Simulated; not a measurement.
# Counterpoise correction, worked out

The pair of HCl (SMILES Cl, atoms 1–2) and C3H6 (SMILES C1CC1, atoms 3–11), both closed shells, in one local arrangement (a lower one may exist), relaxed at PBE0-D4/def2-TZVP:

```
atom    x (Å)    y (Å)    z (Å)
 Cl1  -0.0764  -1.1644  -3.0917
  H2  -0.0465  -0.7101  -1.8844
  C3  -0.0792  -0.6456   0.4151
  C4   0.0335   0.5104   1.3551
  C5   0.0865   0.7578  -0.1175
  H6   0.7630  -1.3227   0.3416
  H7  -1.0470  -1.1207   0.3104
  H8   0.9520   0.6156   1.9181
  H9  -0.8576   0.8175   1.8872
 H10  -0.7692   1.2319  -0.5825
 H11   1.0408   1.0302  -0.5514
```

Basis: def2-TZVPPD; cores frozen in the correlated methods.

CCSD(T) total energies in eV:

| system | geometry | basis functions | energy |
| --- | --- | --- | --- |
| pair | pair | all | -15728.54807 |
| HCl | as in the pair | all (partner as ghosts) | -12526.33705 |
| C3H6 | as in the pair | all (partner as ghosts) | -3202.08752 |
| HCl | as in the pair | its own | -12526.31660 |
| C3H6 | as in the pair | its own | -3202.07720 |
| HCl | free (PBE0-D4 minimum) | its own | -12526.32010 |
| C3H6 | free (PBE0-D4 minimum) | its own | -3202.07789 |

Q: Work out the interaction energy with and without the counterpoise correction, the superposition error, and the binding energy from the relaxed fragments.

A: Without correction: -15728.54807 − (-12526.31660) − (-3202.07720) = -0.15427 eV.
With correction (each fragment in the whole basis): -15728.54807 − (-12526.33705) − (-3202.08752) = -0.12350 eV = -2.85 kcal/mol.
The superposition error is the difference, 0.03077 eV, 20 % of the uncorrected value: each fragment borrows its partner's functions.
Deformation from the free shapes: 0.00350 eV for HCl and 0.00069 eV for C3H6.
Binding energy from relaxed fragments: -0.12350 + 0.00350 + 0.00069 = -0.11931 eV = -2.75 kcal/mol (electronic, without zero-point energy; negative means bound). For comparison, the corrected interaction energy by CCSD(T) at an estimated basis limit (MP2 extrapolated from triple and quadruple zeta, plus CCSD(T) − MP2 in triple zeta) is -0.142 eV; triple zeta with the correction binds less.

The T1 diagnostic stays at or below 0.008.

For scale, one of the runs: CCSD(T)/def2-TZVPPD, 281 basis functions, launched by `dft run in.yaml --threads 4 --pin off --events-out ev --progress --plain --max-ram 9574MiB`. The run took 3.2 min on 4 CPU threads of an Arm Neoverse V1 (shared host), with 8.1 GiB of host memory at its peak.
